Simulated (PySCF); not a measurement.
The vertical singlet excitations below were computed for one of the candidates. The calculation used PySCF, TDDFT PBE0/def2-SVPD, vertical, gas phase, core orbitals frozen in the response. Geometries: GFN2-xTB, one conformer each.

```json
{"state": "S1", "E (eV)": "6.43", "λ (nm)": "192.7", "f": "0.0022"}
{"state": "S2", "E (eV)": "7.01", "λ (nm)": "176.8", "f": "0.018"}
{"state": "S3", "E (eV)": "7.14", "λ (nm)": "173.7", "f": "0.197"}
{"state": "S4", "E (eV)": "7.38", "λ (nm)": "168.0", "f": "0.210"}
{"state": "S5", "E (eV)": "7.77", "λ (nm)": "159.6", "f": "0.023"}
{"state": "S6", "E (eV)": "8.00", "λ (nm)": "154.9", "f": "0.015"}
{"state": "S7", "E (eV)": "8.03", "λ (nm)": "154.4", "f": "0.016"}
{"state": "S8", "E (eV)": "8.23", "λ (nm)": "150.6", "f": "0.0039"}
```

Question: Which candidate is it? All have the formula C5H8.
A. `C=C1C[C@@H]1C`
B. `CC=C=CC`
C. `C=C=C(C)C`

Answer: A. Its S1, at 6.43 eV, is the highest among the candidates; the nearest of the others has S1 at 5.86 eV. S1 is HOMO-1→LUMO (96%). Löwdin shares by element: HOMO carbon 85% or more; LUMO carbon 68% or more (atoms not listed hold the other 32%). At the same level the other candidates give, for their lowest levels:
- `CC=C=CC`: 5.86 eV (f 0.000); 6.08 eV (f 0.000); 6.79 eV (f 0.003); 6.88 eV (f 0.113); 7.20 eV (f 0.007); T1 4.56 eV; HOMO -7.13, LUMO 0.49 eV
- `C=C=C(C)C`: 5.65 eV (f 0.000); 6.46 eV (f 0.001); 6.50 eV (f 0.000); 7.12 eV (f 0.061); 7.20 eV (f 0.122); T1 4.57 eV; HOMO -6.91, LUMO 0.58 eV
Triplets come from the Tamm–Dancoff approximation.

Timing: 3 timed runs behind this (TDDFT PBE0/def2-SVPD; inputs of 13 atoms) needed 13 to 20 s of wall time each, on one thread of Arm Neoverse V2 (where recorded). Some hosts were shared with other jobs, which can slow a run.
